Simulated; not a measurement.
Stretching the Cl1–H2 bond in HCl (multiplicity 1 held). Energies count from the point at 1.282 Å.


R- and RO- levels are restricted; in cc, def2 and unpolarised 6-31G sets they are followed outwards from rest. Unrestricted levels (U-) break spin symmetry where that is lower. Active spaces are followed from rest. Of the coupled-cluster curves, these end over 12 kcal/mol above U-CCSD(T), on another limit or by the restricted method's failure: R-CCSD/cc-pV(D+d)Z. Levels need not reach the same state.

Frozen-core correlation.

Run with an electronic-structure code (Gaussian basis) for Hartree–Fock, density functionals and correlated methods. Each number belongs to the level named beside it.

Energies in kcal/mol.

| R (Å) | U-HF/cc-pV(D+d)Z | R-CCSD/cc-pV(D+d)Z | R-CCSDT(Q)/cc-pV(D+d)Z | CASSCF(8,5)/cc-pV(D+d)Z | FIC-NEVPT4(SD) on CASSCF(8,5)/cc-pV(D+d)Z | FIC-MRCISD+Q on CASSCF(8,5)/cc-pV(D+d)Z |
|---|---|---|---|---|---|---|
| 1.026 | 40.8 | 42.9 | 43.1 | 44.0 | 43.0 | 43.1 |
| 1.154 | 7.3 | 8.3 | 8.5 | 9.1 | 8.4 | 8.5 |
| 1.282 | 0.0 | 0.0 | 0.0 | 0.0 | 0.0 | 0.0 |
| 1.410 | 6.2 | 4.9 | 4.8 | 3.8 | 4.8 | 4.8 |
| 1.538 | 18.9 | 16.1 | 15.7 | 13.6 | 15.7 | 15.7 |
| 1.731 | 42.5 | 36.5 | 35.6 | 31.8 | 35.6 | 35.5 |
| 1.923 | 59.4 | 56.1 | 54.4 | 49.0 | 54.4 | 54.4 |
| 2.244 | 70.6 | 81.2 | 77.4 | 69.9 | 77.5 | 77.4 |
| 2.564 | 74.1 | 96.2 | 89.9 | 81.2 | 90.0 | 89.8 |
| 2.949 | 75.3 | 105.0 | 96.0 | 86.8 | 96.2 | 96.1 |
| 3.461 | 75.7 | 109.4 | 98.2 | 88.9 | 98.5 | 98.4 |
| 4.102 | 75.8 | 111.1 | 98.6 | 89.4 | 99.1 | 98.9 |
| 5.128 | 75.8 | 111.7 | 98.7 | 89.4 | 99.1 | 99.0 |

Doubts at one or more of the structures used: a spin-contaminated determinant (U-HF/cc-pV(D+d)Z); a restricted determinant that unrestricted orbitals would lower (R-CCSD/cc-pV(D+d)Z, R-CCSDT(Q)/cc-pV(D+d)Z); other coupled-cluster roots lie near (R-CCSD/cc-pV(D+d)Z, R-CCSDT(Q)/cc-pV(D+d)Z); T1 above 0.05 (R-CCSD/cc-pV(D+d)Z, R-CCSDT(Q)/cc-pV(D+d)Z).

The program is a first-principles code.
